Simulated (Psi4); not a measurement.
# [CF3]− (SMILES F[C-](F)F) at 4 levels

Wanted: a comparison of 4 runs (PBE/cc-pVTZ, SVWN5/cc-pVTZ, r2SCAN/cc-pVTZ, revPBE/cc-pVTZ) of [CF3]−. 

The results are computed with Psi4 1.11.

1 further run of the same task is left out (set aside as unsound or not needed).

## (1) The structure to begin with

The species is [CF3]− (4 atoms), meant as a singlet with charge -1. SMILES: `F[C-](F)F`. The C2–F3 distance was set to 1.633 Å, away from the relaxed value.

Bond lengths: F1–C2 1.420 Å, C2–F4 1.420 Å. Angles: F1–C2–F4 100.0°. A long bond or contact: C2–F3 1.633 Å.

## (2) Energy and gradient at PBE/cc-pVTZ (run 1)

Input file calc.dat:

```
memory 1600 mb

molecule m {
  -1 1
  F     -1.332641     0.178892     0.215614
  C     -0.177241     0.039592    -0.597786
  F      0.670200    -1.034400     0.293700
  F      0.508159     1.236192    -0.260486
  symmetry c1
}

set basis cc-pVTZ
set reference rks
set puream true
set e_convergence 1e-09
set d_convergence 1e-08
set scf_type pk
set dft_radial_points 99
set dft_spherical_points 590

e_tot, wfn = gradient('pbe', return_wfn=True)
oeprop(wfn, 'WIBERG_LOWDIN_INDICES', 'MAYER_INDICES', 'LOWDIN_CHARGES', title='PBE')
```

The run is started by

```sh
$ psi4 calc.dat calc.out -n 1
```

calc.out:

```text
[...]
  Running in c1 symmetry.
[...]
  Nuclear repulsion =  114.046192778673941
[...]
  Multiplicity = 1
[...]
  Nalpha       = 17
  Nbeta        = 17
[...]
    Number of basis functions: 120
[...]
   @RKS iter   1:  -337.28467560208912   -5.31241e-01   5.12312e-03 DIIS/ADIIS
[...]
   @RKS iter  12:  -337.41107945535026   -7.95808e-13   1.18131e-09 DIIS
[...]
    Orbital Energies [Eh]
    ---------------------
    Doubly Occupied:
       1A    -24.016654     2A    -24.016586     3A    -23.952675
       4A     -9.788137     5A     -0.887933     6A     -0.832067
       7A     -0.760296     8A     -0.339410     9A     -0.225705
      10A     -0.195753    11A     -0.169693    12A     -0.118401
      13A     -0.109051    14A     -0.092690    15A     -0.054717
      16A     -0.050404    17A      0.054838
[...]
  @RKS Final Energy:  -337.41107945535026
   => Energetics <=
    Nuclear Repulsion Energy =            114.0461927786739409
    One-Electron Energy =                -705.6967492178108614
    Two-Electron Energy =                 290.8451544858788225
    DFT Exchange-Correlation Energy =     -36.6056775020921350
    Empirical Dispersion Energy =           0.0000000000000000
    VV10 Nonlocal Energy =                  0.0000000000000000
    Total Energy =                       -337.4110794553502615
[...]
 Multipole Moments:
 ------------------------------------------------------------------------------------
     Multipole            Electronic (a.u.)      Nuclear  (a.u.)        Total (a.u.)
 ------------------------------------------------------------------------------------
 L = 1.  Multiply by 2.5417464519 to convert [e a0] to [Debye]
 Dipole X            :         -0.0982316           -0.0619279           -0.1601595
 Dipole Y            :          0.5124450           -0.0429720            0.4694730
 Dipole Z            :          0.7569206           -0.3350676            0.4218530
 Magnitude           :                                                    0.6511651
[...]
  -Total Gradient:
     Atom            X                  Y                   Z
    ------   -----------------  -----------------  -----------------
       1        0.000306615331     0.002350702358    -0.005188468279
       2       -0.009976999807     0.017435042993    -0.000044930163
       3        0.013701920115    -0.019646443079     0.009348896219
       4       -0.004013596933    -0.000160253269    -0.004092165836
[...]
```

Wall time 23 s (1 thread of Intel Xeon 6975P-C (Granite Rapids), shared host); peak memory 0.74 GiB.

## (3) A single-point energy at SVWN5/cc-pVTZ (run 2)

Input file cf3.xyz:

```xyz
4
CF3
F     -1.332641     0.178892     0.215614
C     -0.177241     0.039592    -0.597786
F      0.670200    -1.034400     0.293700
F      0.508159     1.236192    -0.260486
```

Input file cf3.py:

```python
import psi4

psi4.set_memory(1600000000)
psi4.set_num_threads(1)
psi4.core.set_output_file('output.dat', False)

with open('cf3.xyz') as f:
    atoms = ''.join(f.readlines()[2:])
molecule = psi4.geometry('-1 1\n' + atoms + 'symmetry c1')

psi4.set_options({
    'basis': 'cc-pVTZ',
    'puream': True,
    'e_convergence': 1e-09,
    'd_convergence': 1e-08,
    'scf_type': 'pk',
    'dft_radial_points': 99,
    'dft_spherical_points': 590,
})

E, wfn = psi4.energy('scf', dft_functional={"name": "SVWN5", "x_functionals": {"LDA_X": {}}, "c_functionals": {"LDA_C_VWN": {}}}, return_wfn=True)
print(f'scf energy: {E:.10f} Eh')
for k, v in sorted(psi4.core.scalar_variables().items()):
    print(f'{k:45s} {v:18.10f}')
```

The run is started by

```sh
$ python cf3.py
```

output.dat:

```text
[...]
  Running in c1 symmetry.
[...]
  Nuclear repulsion =  114.046192778673941
[...]
  Multiplicity = 1
[...]
  Nalpha       = 17
  Nbeta        = 17
[...]
    Number of basis functions: 120
[...]
   @RKS iter   1:  -335.39093119911001   -5.38566e-01   4.84780e-03 DIIS/ADIIS
[...]
   @RKS iter  12:  -335.50905147241065   -1.47793e-12   1.71642e-09 DIIS
[...]
    Orbital Energies [Eh]
    ---------------------
    Doubly Occupied:
       1A    -23.857576     2A    -23.857507     3A    -23.793666
       4A     -9.693140     5A     -0.887955     6A     -0.829750
       7A     -0.757955     8A     -0.347603     9A     -0.238607
      10A     -0.209138    11A     -0.181790    12A     -0.130566
      13A     -0.121576    14A     -0.104260    15A     -0.066464
      16A     -0.062102    17A      0.048346
[...]
  @RKS Final Energy:  -335.50905147241065
   => Energetics <=
    Nuclear Repulsion Energy =            114.0461927786739409
    One-Electron Energy =                -705.3383064185716194
    Two-Electron Energy =                 290.3837568682598089
    DFT Exchange-Correlation Energy =     -34.6006947007727490
    Empirical Dispersion Energy =           0.0000000000000000
    VV10 Nonlocal Energy =                  0.0000000000000000
    Total Energy =                       -335.5090514724106470
[...]
 Multipole Moments:
 ------------------------------------------------------------------------------------
     Multipole            Electronic (a.u.)      Nuclear  (a.u.)        Total (a.u.)
 ------------------------------------------------------------------------------------
 L = 1.  Multiply by 2.5417464519 to convert [e a0] to [Debye]
 Dipole X            :         -0.0960555           -0.0619279           -0.1579834
 Dipole Y            :          0.5120262           -0.0429720            0.4690542
 Dipole Z            :          0.7644142           -0.3350676            0.4293466
 Magnitude           :                                                    0.6552168
[...]
```

On the terminal:

```text
scf energy: -335.5090514724 Eh
CURRENT ENERGY                                   -335.5090514724
CURRENT REFERENCE ENERGY                         -335.5090514724
DD SOLVATION ENERGY                                 0.0000000000
DFT FUNCTIONAL TOTAL ENERGY                      -335.5090514724
DFT TOTAL ENERGY                                 -335.5090514724
DFT VV10 ENERGY                                     0.0000000000
DFT XC ENERGY                                     -34.6006947008
GRID ELECTRONS ALPHA                               17.0000000370
GRID ELECTRONS BETA                                17.0000000370
GRID ELECTRONS TOTAL                               34.0000000739
NUCLEAR REPULSION ENERGY                          114.0461927787
ONE-ELECTRON ENERGY                              -705.3383064186
PCM POLARIZATION ENERGY                             0.0000000000
PE ENERGY                                           0.0000000000
SCF ITERATION ENERGY                             -335.5090514724
SCF ITERATIONS                                     12.0000000000
SCF TOTAL ENERGY                                 -335.5090514724
TWO-ELECTRON ENERGY                               290.3837568683
XC GRID RADIAL POINTS                              99.0000000000
XC GRID SPHERICAL POINTS                          590.0000000000
XC GRID TOTAL POINTS                           226321.0000000000
```

Wall time 9 s (1 thread of Intel Xeon 6975P-C (Granite Rapids), shared host); peak memory 0.71 GiB.

## (4) Energy and forces at r2SCAN/cc-pVTZ (run 3)

Input file job.py:

```python
import psi4

psi4.set_memory(1600000000)
psi4.set_num_threads(1)
psi4.core.set_output_file('output.dat', False)

molecule = psi4.geometry("""
-1 1
F
C 1 1.41985
F 2 1.6329 1 100.02527
F 2 1.419646 1 100.02439 3 -102.16904
symmetry c1
""")

psi4.set_options({
    'basis': 'cc-pVTZ',
    'reference': 'rks',
    'puream': True,
    'e_convergence': 1e-09,
    'd_convergence': 1e-08,
    'scf_type': 'pk',
    'dft_radial_points': 99,
    'dft_spherical_points': 590,
})

E, wfn = psi4.gradient('r2scan', molecule=molecule, return_wfn=True)
psi4.oeprop(wfn, 'LOWDIN_CHARGES', 'MULLIKEN_CHARGES', 'DIPOLE')
print('gradient / Eh bohr^-1')
print(E.np.round(6))
print(f'energy = {wfn.energy():.10f} Eh')
```

The run is started by

```sh
$ python job.py
```

output.dat, shortened:

```text
[...]
  Running in c1 symmetry.
[...]
  Nuclear repulsion =  114.046197638152307
[...]
  Multiplicity = 1
[...]
  Nalpha       = 17
  Nbeta        = 17
[...]
    Number of basis functions: 120
[...]
   @RKS iter   1:  -337.47813927449977   -6.16448e-01   5.01514e-03 DIIS/ADIIS
[...]
   @RKS iter  12:  -337.59244335743972   -3.41061e-13   1.36366e-09 DIIS
[...]
  @RKS Final Energy:  -337.59244335743972
   => Energetics <=
    Nuclear Repulsion Energy =            114.0461976381523073
    One-Electron Energy =                -705.8439412497845069
    Two-Electron Energy =                 291.0364495860636680
    DFT Exchange-Correlation Energy =     -36.8311493318711598
    Empirical Dispersion Energy =           0.0000000000000000
    VV10 Nonlocal Energy =                  0.0000000000000000
    Total Energy =                       -337.5924433574397199
[...]
  -Total Gradient:
     Atom            X                  Y                   Z
    ------   -----------------  -----------------  -----------------
       1        0.002219528071     0.005963330391    -0.005229347559
       2       -0.004225087613     0.016619858591    -0.006349564424
       3        0.005476922110    -0.029925248387     0.009779807192
       4       -0.003500798421     0.007198925159     0.001800037173
[...]
 Multipole Moments:
 ------------------------------------------------------------------------------------
     Multipole            Electronic (a.u.)      Nuclear  (a.u.)        Total (a.u.)
 ------------------------------------------------------------------------------------
 L = 1.  Multiply by 2.5417464519 to convert [e a0] to [Debye]
 Dipole X            :         -0.6959152            0.2242157           -0.4716995
 Dipole Y            :         -0.0913958            0.2154737            0.1240779
 Dipole Z            :         -0.5539599            0.1457750           -0.4081849
 Magnitude           :                                                    0.6360115
[...]
  Mulliken Charges: (a.u.)
   Center  Symbol    Alpha    Beta     Spin     Total
       1     F     4.64165  4.64165  0.00000 -0.28330
       2     C     2.99090  2.99090  0.00000  0.01819
       3     F     4.72589  4.72589  0.00000 -0.45178
[...]
```

Standard output:

```text
gradient / Eh bohr^-1
[[ 0.00222   0.005963 -0.005229]
 [-0.004225  0.01662  -0.00635 ]
 [ 0.005477 -0.029925  0.00978 ]
 [-0.003501  0.007199  0.0018  ]]
energy = -337.5924433574 Eh
```

Run time: 36 s. Hardware: 1 thread of Intel Xeon 6975P-C (Granite Rapids), shared host; peak memory 0.74 GiB.

## (5) A single-point energy at revPBE/cc-pVTZ (run 4)

cf3.xyz is that of step 3.

Input file cf3.py:

```python
import psi4

psi4.set_memory(1600000000)
psi4.set_num_threads(1)
psi4.core.set_output_file('cf3.out', False)

with open('cf3.xyz') as f:
    atoms = ''.join(f.readlines()[2:])
molecule = psi4.geometry('-1 1\n' + atoms + 'symmetry c1')

options = {'reference': 'rks', 'puream': True, 'e_convergence': 1e-09, 'd_convergence': 1e-08, 'scf_type': 'pk', 'dft_radial_points': 99, 'dft_spherical_points': 590}
psi4.set_options(options)

e, wfn = psi4.energy('revpbe/cc-pVTZ', return_wfn=True)
psi4.oeprop(wfn, 'LOWDIN_CHARGES', 'MULLIKEN_CHARGES', 'MAYER_INDICES')
print('E =', round(e, 9))
for k, v in sorted(psi4.core.scalar_variables().items()):
    print(f'{k:45s} {v:18.10f}')
```

The run is started by

```sh
$ python cf3.py
```

cf3.out:

```text
[...]
  Running in c1 symmetry.
[...]
  Nuclear repulsion =  114.046192778673941
[...]
  Multiplicity = 1
[...]
  Nalpha       = 17
  Nbeta        = 17
[...]
    Number of basis functions: 120
[...]
   @RKS iter   1:  -337.49850693366875   -5.34127e-01   5.10056e-03 ADIIS/DIIS
[...]
   @RKS iter  12:  -337.62343237963228   -9.09495e-13   1.09269e-09 DIIS
[...]
    Orbital Energies [Eh]
    ---------------------
    Doubly Occupied:
       1A    -24.026466     2A    -24.026398     3A    -23.962522
       4A     -9.796608     5A     -0.886932     6A     -0.831497
       7A     -0.759708     8A     -0.336605     9A     -0.221705
      10A     -0.191602    11A     -0.165831    12A     -0.114533
      13A     -0.105107    14A     -0.088948    15A     -0.050931
      16A     -0.046648    17A      0.057390
[...]
  @RKS Final Energy:  -337.62343237963228
   => Energetics <=
    Nuclear Repulsion Energy =            114.0461927786739409
    One-Electron Energy =                -705.7459243745861386
    Two-Electron Energy =                 290.9100224862845039
    DFT Exchange-Correlation Energy =     -36.8337232700045831
    Empirical Dispersion Energy =           0.0000000000000000
    VV10 Nonlocal Energy =                  0.0000000000000000
    Total Energy =                       -337.6234323796322769
[...]
 Multipole Moments:
 ------------------------------------------------------------------------------------
     Multipole            Electronic (a.u.)      Nuclear  (a.u.)        Total (a.u.)
 ------------------------------------------------------------------------------------
 L = 1.  Multiply by 2.5417464519 to convert [e a0] to [Debye]
 Dipole X            :         -0.0993217           -0.0619279           -0.1612495
 Dipole Y            :          0.5139355           -0.0429720            0.4709635
 Dipole Z            :          0.7560091           -0.3350676            0.4209415
 Magnitude           :                                                    0.6519201
[...]
  Mulliken Charges: (a.u.)
   Center  Symbol    Alpha    Beta     Spin     Total
       1     F     4.63085  4.63085  0.00000 -0.26171
       2     C     3.02322  3.02322  0.00000 -0.04644
       3     F     4.71517  4.71517  0.00000 -0.43033
       4     F     4.63076  4.63076  0.00000 -0.26152
   Total alpha = 17.00000, Total beta = 17.00000, Total charge = -1.00000
  Lowdin Charges: (a.u.)
   Center  Symbol    Alpha    Beta     Spin     Total
       1     F     4.48266  4.48266  0.00000  0.03468
       2     C     3.42091  3.42091  0.00000 -0.84182
[...]
```

On the terminal:

```text
E = -337.62343238
CURRENT ENERGY                                   -337.6234323796
CURRENT REFERENCE ENERGY                         -337.6234323796
DD SOLVATION ENERGY                                 0.0000000000
DFT FUNCTIONAL TOTAL ENERGY                      -337.6234323796
DFT TOTAL ENERGY                                 -337.6234323796
DFT VV10 ENERGY                                     0.0000000000
DFT XC ENERGY                                     -36.8337232700
GRID ELECTRONS ALPHA                               17.0000000445
GRID ELECTRONS BETA                                17.0000000445
GRID ELECTRONS TOTAL                               34.0000000890
NUCLEAR REPULSION ENERGY                          114.0461927787
ONE-ELECTRON ENERGY                              -705.7459243746
PCM POLARIZATION ENERGY                             0.0000000000
PE ENERGY                                           0.0000000000
SCF ITERATION ENERGY                             -337.6234323796
SCF ITERATIONS                                     12.0000000000
SCF TOTAL ENERGY                                 -337.6234323796
TWO-ELECTRON ENERGY                               290.9100224863
XC GRID RADIAL POINTS                              99.0000000000
XC GRID SPHERICAL POINTS                          590.0000000000
XC GRID TOTAL POINTS                           226321.0000000000
```

Run time: 13 s. Hardware: 1 thread of Intel Xeon 6975P-C (Granite Rapids), shared host; peak memory 0.74 GiB.

## (6) The series

```csv
run,level,task,energy (Eh),HOMO energy (eV),LUMO energy (eV),HOMO–LUMO gap (eV),wall time
1,PBE/cc-pVTZ,gradient,-337.411079,1.49,7.06,5.57,23 s
2,SVWN5/cc-pVTZ,energy,-335.509051,1.32,6.68,5.36,9 s
3,r2SCAN/cc-pVTZ,gradient,-337.592443,1.08,7.37,6.29,36 s
4,revPBE/cc-pVTZ,energy,-337.623432,1.56,7.20,5.64,13 s
```

## (7) Results

| quantity | value |
| --- | --- |
| run 4: total energy | -337.62343 Eh |
| run 4: HOMO energy | 1.56 eV |
| run 4: LUMO energy | 7.20 eV |
| run 4: HOMO–LUMO gap (to an unbound level, set by the basis) | 5.64 eV |

The HOMO–LUMO gap runs from 5.36 eV (SVWN5/cc-pVTZ) to 6.29 eV (r2SCAN/cc-pVTZ). The empty levels of an anion lie above zero and hang on the basis. Totals of different functionals can't be ranked against each other. In runs 1, 2, 3, 4 the HOMO lies above zero, so the outermost electron may be held by the basis alone. All runs together took 82 s, the longest 36 s.
